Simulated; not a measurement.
Computed with an electronic-structure code on PBE0-D4/def2-TZVP structures; ΔE is electronic, products minus reactants. CCSD(T)/CBS is the MP2 limit (def2-TZVPP, def2-QZVPP) plus CCSD(T) − MP2 in def2-TZVPP, frozen cores. This one scheme is used for every species. One conformer a species, not always the lowest.

Consider the substitution at a C–O bond: `C=CCOCF` + `NC=O` → `O=CNCF` + `C=CCO`.

```
  species  SCS-MP2/def2-TZVPP energy (Eh)
`C=CCOCF`                      -331.08380
   `NC=O`                      -169.60130
 `O=CNCF`                      -307.94327
  `C=CCO`                      -192.74248
```

Work out ΔE.

ΔE = (-307.94327) + (-192.74248) − (-331.08380) − (-169.60130) = -0.00065 Eh = -1.7 kJ/mol. CCSD(T)/CBS gives -2.5 kJ/mol.

Largest T1 diagnostic among the species: 0.016.

In def2-TZVPP, CCSD(T) changes the Hartree–Fock value by −5.0 kJ/mol (the triples alone add −0.2 kJ/mol) and MP2 changes it by −6.5 kJ/mol.

Wall times of runs on species here: CCSD(T)/def2-TZVPP single point (4 runs), 1.8 s to 7.5 min each. They ran on 2 to 4 threads of various AMD EPYC and Arm Neoverse processors. Shared hosts; development build.
